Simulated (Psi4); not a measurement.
# C2HCl2F (SMILES FC=C(Cl)Cl): B3LYP/6-31G(d) (spherical functions)

Aim: the energy change on altering one bond length of C2HCl2F at B3LYP/6-31G* (spherical functions), from 2 runs. 

Program for the calculation: Psi4 1.11.

2 further runs of the same task are left out: 2 set aside as unsound or not needed.

**1. Starting point**

C2HCl2F: 6 atoms, total charge 0, spin state singlet. As SMILES, `FC=C(Cl)Cl`. The shape is that of a PBE0-D4/def2-TZVP optimisation.

Bond lengths: F1–C2 1.325 Å, C2–C3 1.326 Å, C3–Cl4 1.703 Å, C3–Cl5 1.711 Å, C2–H6 1.082 Å. Angles: F1–C2–C3 121.8°, C2–C3–Cl4 122.7°, C2–C3–Cl5 120.2°, Cl4–C3–Cl5 117.2°, F1–C2–H6 114.8°, C3–C2–H6 123.4°.

**2. The energy at B3LYP/6-31G(d) (spherical functions)**

c2hcl2f.xyz

```xyz
6
C2HCl2F
F      0.369860    -1.453540     1.016570
C      0.335170    -0.183710     0.639080
C     -0.249490     0.193990    -0.489960
Cl    -1.002700    -0.907170    -1.549080
Cl    -0.269610     1.845290    -0.936840
H      0.816790     0.505150     1.320220
```

calc.py

```python
import psi4

psi4.set_memory(2200000000)
psi4.set_num_threads(1)
psi4.set_output_file('run.log', False)

with open('c2hcl2f.xyz') as f:
    atoms = ''.join(f.readlines()[2:])
geom = psi4.geometry('0 1\n' + atoms + 'symmetry c1\nno_reorient\nno_com')

psi4.set_options({
    'reference': 'rks',
    'puream': True,
    'e_convergence': 1e-09,
    'd_convergence': 1e-08,
    'scf_type': 'pk',
    'dft_radial_points': 99,
    'dft_spherical_points': 590,
})

result, w = psi4.energy('b3lyp/6-31G*', molecule=geom, return_wfn=True)
print('E =', round(result, 9))
```

Launch:

```console
python calc.py
```

run.log:

```text
h
    h
    h

    -----------------------------------------------------------------------

    Memory:     2.0 GiB
    Threads:    1
                ecpint, einsums, f̶o̶r̶t̶e̶, gauxc, gcp, g̶d̶m̶a̶, geometric, g̶p̶u̶_̶d̶f̶c̶c̶,
                i̶n̶t̶e̶g̶r̶a̶t̶o̶r̶x̶x̶, i̶p̶i̶, libefp, m̶d̶i̶, m̶p̶2̶d̶, m̶r̶c̶c̶, ooo,
                o̶p̶e̶n̶f̶e̶r̶m̶i̶o̶n̶p̶s̶i̶4̶, pcmsolver, p̶s̶i̶4̶f̶o̶c̶k̶c̶i̶, p̶s̶i̶x̶a̶s̶,
                p̶y̶e̶i̶n̶s̶u̶m̶s̶, r̶e̶s̶p̶, s̶i̶m̶i̶n̶t̶, s̶n̶s̶m̶p̶2̶,
                v̶2̶r̶d̶m̶_̶c̶a̶s̶s̶c̶f̶

   => Loading Basis Set <=

    Name: 6-31G*
    Role: ORBITAL
    Keyword: BASIS

         ---------------------------------------------------------
                                   SCF
                              RKS Reference
                        1 Threads,   2098 MiB Core
         ---------------------------------------------------------

  ==> Geometry <==

    Molecular point group: c1
    Full point group: C1

    Geometry (in Angstrom), charge = 0, multiplicity = 1:

       Center              X                  Y                   Z               Mass
    ------------   -----------------  -----------------  -----------------  -----------------
         F            0.369860000000    -1.453540000000     1.016570000000    18.998403162730
         C            0.335170000000    -0.183710000000     0.639080000000    12.000000000000
         C           -0.249490000000     0.193990000000    -0.489960000000    12.000000000000
         CL          -1.002700000000    -0.907170000000    -1.549080000000    34.968852682000
         CL          -0.269610000000     1.845290000000    -0.936840000000    34.968852682000
         H            0.816790000000     0.505150000000     1.320220000000     1.007825032230

  Running in c1 symmetry.

  Rotational constants: A =      0.11005  B =      0.07568  C =      0.04484 [cm^-1]
  Rotational constants: A =   3299.16066  B =   2268.70498  C =   1344.28930 [MHz]
  Nuclear repulsion =  265.257491662507050

  Charge       = 0
  Multiplicity = 1
  Electrons    = 56
  Nalpha       = 28
  Nbeta        = 28

  ==> Algorithm <==

  SCF Algorithm Type is PK.
  DIIS enabled.
  MOM disabled.
  Fractional occupation disabled.
  Guess Type is SAD.
  Energy threshold   = 1.00e-09
  Density threshold  = 1.00e-08
  Integral threshold = 1.00e-12

  ==> Primary Basis <==

  Basis Set: 6-31G*
    Blend: 6-31G*
    Number of shells: 36
    Number of basis functions: 80
    Number of Cartesian functions: 85
    Spherical Harmonics?: true
    Max angular momentum: 2

  ==> DFT Potential <==

   => LibXC <=

    Version 7.1.2

   => Composite Functional: B3LYP <=

    B3LYP Hyb-GGA Exchange-Correlation Functional

    Deriv               =              1
    GGA                 =           TRUE
    Meta                =          FALSE

    Exchange Hybrid     =           TRUE
    MP2 Hybrid          =          FALSE

   => Exchange Functionals <=

    0.0800   Slater exchange
    0.7200         Becke 88

   => Exact (HF) Exchange <=

    0.2000               HF

   => Correlation Functionals <=

    0.1900   Vosko, Wilk & Nusair (VWN5_RPA)
    0.8100   Lee, Yang & Parr

   => LibXC Density Thresholds  <==

    XC_HYB_GGA_XC_B3LYP:  1.00E-15

   => Molecular Quadrature <=

    Radial Scheme          =       TREUTLER
    Pruning Scheme         =           NONE
    Nuclear Scheme         =       TREUTLER

    Blocking Scheme        =         OCTREE
    BS radius alpha        =              1
    Pruning alpha          =              1
    Radial Points          =             99
    Spherical Points       =            590
    Total Points           =         324553
    Total Blocks           =           2443
    Max Points             =            256
    Max Functions          =             77
    Weights Tolerance      =       1.00E-15

  ==> Integral Setup <==

  Using in-core PK algorithm.
   Calculation information:
      Number of atoms:                   6
      Number of AO shells:              36
      Number of primitives:            103
      Number of atomic orbitals:        85
      Number of basis functions:        80

      Integral cutoff                 1.00e-12
      Number of threads:                 1

  Performing in-core PK
  Using 10500840 doubles for integral storage.
  We computed 191684 shell quartets total.
  Whereas there are 222111 unique shell quartets.

  ==> DiskJK: Disk-Based J/K Matrices <==

    J tasked:                  Yes
    K tasked:                  Yes
    wK tasked:                  No
    Memory [MiB]:              966
    Schwarz Cutoff:          1E-12

  Cached 100.0% of DFT collocation blocks in 0.593 [GiB].

  Minimum eigenvalue in the overlap matrix is 4.4424039574E-03.
  Reciprocal condition number of the overlap matrix is 1.0111639247E-03.
    Using symmetric orthogonalization.

  ==> Pre-Iterations <==

  SCF Guess: Superposition of Atomic Densities via on-the-fly atomic UHF (no occupation information).

   -------------------------
    Irrep   Nso     Nmo
   -------------------------
     A         80      80
   -------------------------
    Total      80      80
   -------------------------

  ==> Iterations <==

                        Total Energy        Delta E     RMS |[F,P]|

   @RKS iter SAD: -1096.94999312229811   -1.09695e+03   0.00000e+00
   @RKS iter   1: -1096.91314295515758    3.68502e-02   4.75231e-03 ADIIS/DIIS
   @RKS iter   2: -1096.91495922232093   -1.81627e-03   4.66933e-03 ADIIS/DIIS
   @RKS iter   3: -1096.98551214829445   -7.05529e-02   9.18265e-04 ADIIS/DIIS
   @RKS iter   4: -1096.98852241418194   -3.01027e-03   1.85613e-04 ADIIS/DIIS
   @RKS iter   5: -1096.98861477077116   -9.23566e-05   9.27726e-05 DIIS
   @RKS iter   6: -1096.98863644965309   -2.16789e-05   2.50867e-05 DIIS
   @RKS iter   7: -1096.98863807948987   -1.62984e-06   9.98311e-06 DIIS
   @RKS iter   8: -1096.98863835220527   -2.72715e-07   1.25580e-06 DIIS
   @RKS iter   9: -1096.98863835684506   -4.63979e-09   2.40724e-07 DIIS
   @RKS iter  10: -1096.98863835704469   -1.99634e-10   3.90828e-08 DIIS
   @RKS iter  11: -1096.98863835705174   -7.04858e-12   9.57185e-09 DIIS
  Energy and wave function converged.

  ==> Post-Iterations <==

   Electrons on quadrature grid:
      Ntotal   =   56.0000000338 ; deviation = 3.376e-08

    Orbital Energies [Eh]
    ---------------------

    Doubly Occupied:

       1A   -101.556507     2A   -101.554828     3A    -24.728416
       4A    -10.300765     5A    -10.291932     6A     -9.489246
       7A     -9.487361     8A     -7.252826     9A     -7.250959
      10A     -7.242244    11A     -7.242153    12A     -7.240462
      13A     -7.240191    14A     -1.250607    15A     -0.938907
      16A     -0.855382    17A     -0.761014    18A     -0.607582
      19A     -0.552631    20A     -0.525025    21A     -0.486690
      22A     -0.458202    23A     -0.411231    24A     -0.402737
      25A     -0.353842    26A     -0.341555    27A     -0.326904
      28A     -0.255704

    Virtual:

      29A     -0.008552    30A      0.004802    31A      0.027651
      32A      0.127004    33A      0.186932    34A      0.288519
      35A      0.308323    36A      0.378975    37A      0.403030
      38A      0.409252    39A      0.437666    40A      0.443971
      41A      0.464560    42A      0.491216    43A      0.496568
      44A      0.525654    45A      0.580649    46A      0.595925
      47A      0.684146    48A      0.759861    49A      0.780870
      50A      0.827099    51A      0.839627    52A      0.844502
      53A      0.846831    54A      0.855855    55A      0.920432
      56A      0.958064    57A      1.040094    58A      1.065678
      59A      1.099195    60A      1.116165    61A      1.214073
      62A      1.238935    63A      1.313165    64A      1.383882
      65A      1.404229    66A      1.478420    67A      1.769313
      68A      1.779620    69A      1.813898    70A      1.821051
      71A      1.927436    72A      2.005309    73A      2.015786
      74A      2.179130    75A      2.252636    76A      2.308332
      77A      2.521816    78A      2.655224    79A      2.851750
      80A      3.067485

    Final Occupation by Irrep:
              A
    DOCC [    28 ]
    NA   [    28 ]
    NB   [    28 ]

  @RKS Final Energy: -1096.98863835705174

   => Energetics <=

    Nuclear Repulsion Energy =            265.2574916625070500
    One-Electron Energy =               -2040.7363081483931637
    Two-Electron Energy =                 741.5642627966165037
    DFT Exchange-Correlation Energy =     -63.0740846677821594
    Empirical Dispersion Energy =           0.0000000000000000
    VV10 Nonlocal Energy =                  0.0000000000000000
    Total Energy =                      -1096.9886383570517410

Computation Completed

Properties will be evaluated at   0.000000,   0.000000,   0.000000 [a0]

Properties computed using the SCF density matrix

 Multipole Moments:

 ------------------------------------------------------------------------------------
     Multipole            Electronic (a.u.)      Nuclear  (a.u.)        Total (a.u.)
 ------------------------------------------------------------------------------------

 L = 1.  Multiply by 2.5417464519 to convert [e a0] to [Debye]
 Dipole X            :         32.2997761          -32.0680098            0.2317663
 Dipole Y            :         -6.2397217            6.4874487            0.2477270
 Dipole Z            :         58.7346998          -58.3860555            0.3486443
 Magnitude           :                                                    0.4864536

 ------------------------------------------------------------------------------------

	total time  =         17 seconds =       0.28 minutes
```

Standard output:

```text
E = -1096.988638357
```

It took 21 s on 1 thread of AMD EPYC 7R43 (Zen 3), shared host; peak memory 0.9 GiB.

(Continued in part 2 of 2.)
